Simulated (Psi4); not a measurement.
# C2H2ClO− (SMILES [O-]/C=C/Cl): a chain of runs, part 2 of 2

Psi4 1.11.

## 4. Results

This closing draws on all 2 parts.

| quantity | value |
| --- | --- |
| run 1, MP2/pcseg-1: total energy at the end | -611.74912 Eh |
| run 1, MP2/pcseg-1: correlation energy (8 core orbitals frozen) | -588.5 mEh |
| run 2, MP2/pcseg-1: correlation energy | -588.5 mEh |
| run 2, MP2/pcseg-1: lowest harmonic wavenumber | 130 cm⁻¹ |
| run 2, MP2/pcseg-1: highest harmonic wavenumber | 3300 cm⁻¹ |
| run 2, MP2/pcseg-1: zero-point energy | 89.7 kJ/mol |
| run 2, MP2/pcseg-1: ideal-gas entropy at 298.15 K (symmetry number 1 as used) | 69.5 cal/(mol K) |

In words: The optimisation (run 1, MP2/pcseg-1) took 5 steps and changed the energy by -0.051 eV. All 12 modes (run 2, MP2/pcseg-1) are real, so the shape is a minimum at this level.

Cost: of two timed runs behind this (inputs of 6 atoms), the shorter took 7.8 s of wall time and the longer 37 s, on one thread of Intel Xeon 6975P-C (Granite Rapids). The hosts were shared with other jobs.
